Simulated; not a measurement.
**Re: one cell under several functionals**

Aim: hold the geometry of Re and change the functional (LDA, PBEsol, r²SCAN), with LAPW and PAW, to see how pressure and electronic structure move. Some runs scale the volume too.

Method: DFT, scalar-relativistic, functionals as named in each step.

1 further run of the same task is left out (set aside as unsound or not needed).

### 1 Starting point

Symmetry: Pm-3m, No. 221, cubic system. The conventional cell has a = 2.580 Å, b = 2.580 Å, c = 2.580 Å, α = 90.00°, β = 90.00°, γ = 90.00°. Around Re (site symmetry m-3m) lie 6 Re at 2.58 Å.

Structure file:

```
CELL_PARAMETERS angstrom
2.58033 0.00000 0.00000
0.00000 2.58033 0.00000
0.00000 0.00000 2.58033
ATOMIC_POSITIONS crystal
Re 0.00000 0.00000 0.00000
```

### 2 LDA, LAPW

The input, input.yaml:

```yaml
crystal:
  lattice:
    - [2.580332561, 0.0, 0.0]
    - [0.0, 2.580332561, 0.0]
    - [0.0, 0.0, 2.580332561]
  atoms:
    - { symbol: Re, position: [0.0, 0.0, 0.0] }
kpoints:
  mp_grid: { grid: [12, 12, 12] }
  band_path:
    path:
      - [0.0, 0.0, 0.0]
      - [0.0, 0.5, 0.0]
      - [0.5, 0.5, 0.0]
      - [0.0, 0.0, 0.0]
      - [0.5, 0.5, 0.5]
      - [0.0, 0.5, 0.0]
      - [0.5, 0.5, 0.5]
      - [0.5, 0.5, 0.0]
    npoints: 5
scf:
  occupations: { method: fermi_dirac, width: 0.08 }
hamiltonian:
  xc: lda
  pseudopotentials: { kind: all_electron, lapw: { basis_error: 0.0005 } }
output:
  forces: true
  stress: true
  eigenvalues: true
```

Launch:

```bash
> dft run input.yaml --threads 1 --pin off --max-ram 2048MiB --backend cpu --events-out ev --progress --plain --runs-dir out
```

The program printed, cut to the lines that bear on the results:

```text
LAPW: plane waves up to 9.646 Å⁻¹, error target 5.0e-4 eV per atom; small_component_spin mean_spin; Re in spheres of 1.290 Å, 45 of its electrons in bands, Dirac shells []
[...]
Pseudopotentials: kind: all_electron
Pseudopotential: Re, LAPW, valence charge 45, Koelling and Harmon's equation, gaussian nucleus
Functional definition: SPW92
[...]
Crystal: 1 atoms, lattice volume = 17.180 Å³
Basis set: ecut = 354.49387444128007 eV, 251 PW (Γ), exchange–correlation at level 2
Bands: 27, of which v1, the nominal top of the filled ones, is band 23 counted from 1 (22 counted from 0)
Symmetry: 48 space group operations
Space group: Pm-3m (ITA 221), of the structure as read, at distance tolerance 2.6e-5 Å
k-points: 84 of 1728
[...]
SCF iter   1: F=—  HF=-453891.342046 eV  |F-HF|=—  |Δ(HF+E_count)|=         —  Δρ=3.22e-2  dr2=6.78e-2  ethr=1.50e-4  ⟨swp⟩=3.0  Hψ=14180  notcnv=0
[...]
the basis was enlarged: its passes take 1.1 MiB over the memory plan, 1 of 1 planned eigensolver slots
[...]
SCF iter   7: F=-453891.241318 eV  HF=-453891.241318 eV  |F-HF|=8.50e-9  |Δ(HF+E_count)|=   1.21e-6  Δρ=6.49e-6  dr2=3.37e-9  ethr=4.96e-10  ⟨swp⟩=2.0  Hψ=6711  notcnv=0
[...]
NSCF: frozen V_eff on 36 k-points
SCF converged after 7 iterations
Free energy (F): -453891.241318 eV
[...]
E sigma→0 (E₀):  -453891.227299 eV
Entropy (-TS):   -0.028038 eV (-28.038 meV/atom)
Fermi energy:    25.888610 eV
[...]
--- Forces (eV/Å), atoms counted from 1 ---
  atom   1  Re     0.00000000     0.00000000     0.00000000
[...]
--- Stress (GPa, compression-positive) ---
      -12.615978      -0.000000       0.000000
       -0.000000     -12.615978       0.000000
        0.000000       0.000000     -12.615978
  P = ⅓ Tr σ = -12.6160 GPa (-126.160 kbar)
--- Band table (eV; the first three rows and the last of 84) ---
[...]
```

It took 16 s on 1 thread of Intel Xeon Platinum 8175M at 2.50GHz (Skylake/Cascade Lake), shared host.

Read from it: pressure -12.62 GPa; no gap.

### 3 LDA, PAW

input.yaml: that of step 2 with these lines changed.

```diff
@@ -24,3 +24,3 @@
   xc: lda
-  pseudopotentials: { kind: all_electron, lapw: { basis_error: 0.0005 } }
+  pseudopotentials: { kind: paw }
 output:
@@ -29 +29,6 @@
   eigenvalues: true
+  efg: { contact_densities: true }
+  write_density: true
+  write_potential: true
+  elf: true
+  volumetric_format: npy
```

Launch:

```bash
> dft run input.yaml --threads 1 --pin off --max-ram 2048MiB --backend cpu --events-out ev --progress --plain --runs-dir out
```

The program printed, cut to the lines that bear on the results:

```text
Re: output.efg is read without spin–orbit coupling, which moves field gradients at and beside such atoms by some per cent and up to a factor of two; PAW files take it under magnetization.noncollinear and magnetization.spin_orbit
[...]
Pseudopotentials: kind: paw
Pseudopotential: Re, paw, valence charge 15, recommended cutoff 420 eV (normal)
Functional definition: SPW92
[...]
Crystal: 1 atoms, lattice volume = 17.180 Å³
Basis set: ecut = 420 eV, 341 PW (Γ)
Bands: 12, of which v1, the nominal top of the filled ones, is band 8 counted from 1 (7 counted from 0)
Symmetry: 48 space group operations
Space group: Pm-3m (ITA 221), of the structure as read, at distance tolerance 2.6e-5 Å
k-points: 84 of 1728
[...]
SCF iter   1: F=—  HF=-10606.178744 eV  |F-HF|=—  |Δ(HF+E_count)|=         —  Δρ=6.03e-3  dr2=5.36e-3  ethr=1.77e-3  ⟨swp⟩=5.0  Hψ=5717  notcnv=0
[...]
NSCF: frozen V_eff on 36 k-points
SCF converged after 6 iterations
Free energy (F): -10606.177014 eV
[...]
E sigma→0 (E₀):  -10606.162996 eV
Entropy (-TS):   -0.028036 eV (-28.036 meV/atom)
Fermi energy:    20.043156 eV
[...]
--- Forces (eV/Å), atoms counted from 1 ---
  atom   1  Re     0.00000000    -0.00000000     0.00000000
[...]
--- Stress (GPa, compression-positive) ---
      -12.643902       0.000000       0.000000
        0.000000     -12.643902      -0.000000
        0.000000       0.000000     -12.643902
  P = ⅓ Tr σ = -12.6439 GPa (-126.439 kbar)
--- PAW observables at the nuclei: V_zz in 10²¹ V/m², potentials from the cell's mean, atoms counted from 1 ---
  atom   1  Re V_zz =    +0.000000   η = 0.0000   by run symmetry: forbidden
            electrostatic potential = -15139.337769 V   contact ρ = 9507483.341803 e/Å³
--- Band table (eV; the first three rows and the last of 84) ---
  k-point 0: bands = ["-60.1319", "-21.4273", "-21.4273", "-21.4273", "10.9324", "14.7924", "14.7924", "23.5338", "23.5338", "23.5338", "35.0231", "35.0231"]
[...]
```

It took 3.4 s on 1 thread of Intel Xeon Platinum 8175M at 2.50GHz (Skylake/Cascade Lake), shared host.

This run gives: pressure -12.64 GPa; no gap.

### 4 LDA, LAPW, volume × 1.04

The input, input.yaml:

```yaml
crystal:
  lattice:
    - [2.6142881992, 0.0, 0.0]
    - [0.0, 2.6142881992, 0.0]
    - [0.0, 0.0, 2.6142881992]
  atoms:
    - { symbol: Re, position: [0.0, 0.0, 0.0] }
kpoints:
  mp_grid: { grid: [12, 12, 12] }
scf:
  occupations: { method: fermi_dirac, width: 0.08 }
hamiltonian:
  xc: lda
  pseudopotentials: { kind: all_electron, lapw: { basis_error: 0.0005 } }
output:
  forces: true
  stress: true
  eigenvalues: true
```

Launch:

```bash
> dft run input.yaml --threads 1 --pin off --max-ram 2048MiB --backend cpu --events-out ev --progress --plain --runs-dir out
```

The program printed, cut to the lines that bear on the results:

```text
LAPW: plane waves up to 9.483 Å⁻¹, error target 5.0e-4 eV per atom; small_component_spin mean_spin; Re in spheres of 1.307 Å, 45 of its electrons in bands, Dirac shells []
[...]
Pseudopotentials: kind: all_electron
Pseudopotential: Re, LAPW, valence charge 45, Koelling and Harmon's equation, gaussian nucleus
Functional definition: SPW92
[...]
Crystal: 1 atoms, lattice volume = 17.867 Å³
Basis set: ecut = 342.5999881578178 eV, 251 PW (Γ), exchange–correlation at level 2
Bands: 27, of which v1, the nominal top of the filled ones, is band 23 counted from 1 (22 counted from 0)
Symmetry: 48 space group operations
Space group: Pm-3m (ITA 221), of the structure as read, at distance tolerance 2.6e-5 Å
k-points: 84 of 1728
[...]
SCF iter   1: F=—  HF=-453891.275313 eV  |F-HF|=—  |Δ(HF+E_count)|=         —  Δρ=3.15e-2  dr2=6.98e-2  ethr=1.55e-4  ⟨swp⟩=3.0  Hψ=14157  notcnv=0
[...]
the basis was enlarged: its passes take 1.1 MiB over the memory plan, 1 of 1 planned eigensolver slots
[...]
SCF iter   7: F=-453891.168440 eV  HF=-453891.168440 eV  |F-HF|=1.05e-8  |Δ(HF+E_count)|=   1.41e-6  Δρ=6.71e-6  dr2=3.83e-9  ethr=5.89e-10  ⟨swp⟩=2.0  Hψ=6715  notcnv=0
[...]
SCF converged after 7 iterations
Free energy (F): -453891.168440 eV
[...]
E sigma→0 (E₀):  -453891.154020 eV
Entropy (-TS):   -0.028840 eV (-28.840 meV/atom)
Fermi energy:    24.710651 eV
[...]
--- Forces (eV/Å), atoms counted from 1 ---
  atom   1  Re    -0.00000000    -0.00000000     0.00000000
[...]
--- Stress (GPa, compression-positive) ---
      -21.042243       0.000000       0.000000
        0.000000     -21.042243       0.000000
        0.000000       0.000000     -21.042243
  P = ⅓ Tr σ = -21.0422 GPa (-210.422 kbar)
--- Band table (eV; the first three rows and the last of 84) ---
[...]
```

Run time: 14 s. Hardware: 1 thread of Intel Xeon Platinum 8175M at 2.50GHz (Skylake/Cascade Lake), shared host.

Read from it: pressure -21.04 GPa; no gap.

### 5 LDA, PAW, volume × 1.04

input.yaml: that of step 4 with these lines changed.

```diff
@@ -13,3 +13,3 @@
   xc: lda
-  pseudopotentials: { kind: all_electron, lapw: { basis_error: 0.0005 } }
+  pseudopotentials: { kind: paw }
 output:
@@ -18 +18,6 @@
   eigenvalues: true
+  efg: { contact_densities: true }
+  write_density: true
+  write_potential: true
+  elf: true
+  volumetric_format: npy
```

Launch:

```bash
> dft run input.yaml --threads 1 --pin off --max-ram 2048MiB --backend cpu --events-out ev --progress --plain --runs-dir out
```

The program printed, cut to the lines that bear on the results:

```text
Re: output.efg is read without spin–orbit coupling, which moves field gradients at and beside such atoms by some per cent and up to a factor of two; PAW files take it under magnetization.noncollinear and magnetization.spin_orbit
[...]
Pseudopotentials: kind: paw
Pseudopotential: Re, paw, valence charge 15, recommended cutoff 420 eV (normal)
Functional definition: SPW92
[...]
Crystal: 1 atoms, lattice volume = 17.867 Å³
Basis set: ecut = 420 eV, 365 PW (Γ)
Bands: 12, of which v1, the nominal top of the filled ones, is band 8 counted from 1 (7 counted from 0)
Symmetry: 48 space group operations
Space group: Pm-3m (ITA 221), of the structure as read, at distance tolerance 2.6e-5 Å
k-points: 84 of 1728
[...]
SCF iter   1: F=—  HF=-10606.105709 eV  |F-HF|=—  |Δ(HF+E_count)|=         —  Δρ=5.95e-3  dr2=5.64e-3  ethr=1.77e-3  ⟨swp⟩=5.0  Hψ=5639  notcnv=0
[...]
SCF converged after 6 iterations
Free energy (F): -10606.103987 eV
[...]
E sigma→0 (E₀):  -10606.089566 eV
Entropy (-TS):   -0.028841 eV (-28.841 meV/atom)
Fermi energy:    19.089670 eV
[...]
--- Forces (eV/Å), atoms counted from 1 ---
  atom   1  Re     0.00000000    -0.00000000    -0.00000000
[...]
--- Stress (GPa, compression-positive) ---
      -21.087117       0.000000       0.000000
        0.000000     -21.087117       0.000000
        0.000000      -0.000000     -21.087117
  P = ⅓ Tr σ = -21.0871 GPa (-210.871 kbar)
--- PAW observables at the nuclei: V_zz in 10²¹ V/m², potentials from the cell's mean, atoms counted from 1 ---
  atom   1  Re V_zz =    -0.000000   η = 0.0000   by run symmetry: forbidden
            electrostatic potential = -15138.057050 V   contact ρ = 9507473.692266 e/Å³
--- Band table (eV; the first three rows and the last of 84) ---
  k-point 0: bands = ["-61.0824", "-22.4256", "-22.4256", "-22.4256", "10.2322", "14.0949", "14.0949", "22.3720", "22.3720", "22.3720", "33.7661", "33.7661"]
[...]
```

Wall time 3.2 s (1 thread of Intel Xeon Platinum 8175M at 2.50GHz (Skylake/Cascade Lake), shared host).

In short: pressure -21.09 GPa; no gap.

(Continued in part 2 of 2.)
